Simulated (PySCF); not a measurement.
Level sweep

C₄H₆F₂.
Numbering: `[CH3:1]/[CH:2]=[CH:3]\[CH:4]([F:5])[F:6]` (hydrogens: H7, H8, H9 on C1; H10 on C2; H11 on C3; H12 on C4)

PySCF, dipoles from the SCF density, polarisabilities from static response with core orbitals frozen. Isolated species at its PBE0-D3(BJ)/def2-SVP geometry (one conformer only).

Task: Compare the levels for these properties.

Result: 

```tsv
level	μ (D)	α (Å³)	anisotropy (Å³)
LDA/def2-SVPD	2.592	8.15	3.50
PBE/def2-SVPD	2.500	8.07	3.49
B3LYP/def2-SVPD	2.622	7.84	3.40
PBE0/def2-SVPD	2.604	7.76	3.37
BHandHLYP/def2-SVPD	2.740	7.58	3.33
CAM-B3LYP/def2-SVPD	2.673	7.75	3.34
wB97X-D/def2-SVPD	2.612	7.74	3.30
LC-wPBE/def2-SVPD	2.631	7.58	3.27
HF/def2-SVPD	2.835	7.36	3.32
PBE0/6-31G*	2.250	6.30	3.69
PBE0/def2-SVP	2.412	6.45	3.57
PBE0/6-31+G*	2.664	7.32	3.40
PBE0/aug-cc-pVDZ	2.541	7.92	3.38
PBE0/def2-TZVP	2.474	7.43	3.53
PBE0/def2-TZVPD	2.532	7.93	3.37
```

The anisotropy is √(½[(α1 − α2)² + (α2 − α3)² + (α3 − α1)²]). The dipole runs from 2.25 D (PBE0/6-31G*) to 2.83 D (HF/def2-SVPD). No reference polarisability is at hand; against PBE0 in the largest diffuse basis at hand (def2-TZVPD) the other PBE0 rows deviate by 6-31G* -21%, def2-SVP -19%, 6-31+G* -8%, def2-SVPD -2%, aug-cc-pVDZ 0%, def2-TZVP -6%. In one basis (def2-SVPD) the functionals order the polarisability from HF (lowest) to LDA (highest), a spread of 11%. With PBE0 the polarisability is 6.73 Å³ without diffuse functions (mean of 6-31G*, def2-SVP and def2-TZVP) and 7.73 Å³ with them (mean of 6-31+G*, def2-SVPD, aug-cc-pVDZ and def2-TZVPD).

Time and hardware: 15 timed runs behind this (inputs of 12 atoms) needed 10 s to 2.4 min of wall time each (median 65 s), on one thread of Arm Neoverse N1 or Arm Neoverse V1. For example: TDDFT HF/def2-SVPD, 10 s; TDDFT PBE0/def2-SVP, 21 s; TDDFT PBE0/def2-TZVPD, 46 s; TDDFT BHandHLYP/def2-SVPD, 66 s; TDDFT CAM-B3LYP/def2-SVPD, 82 s; TDDFT PBE/def2-SVPD, 2.4 min. Each time covers all that its run computed. The hosts were shared with other jobs, which can slow a run.
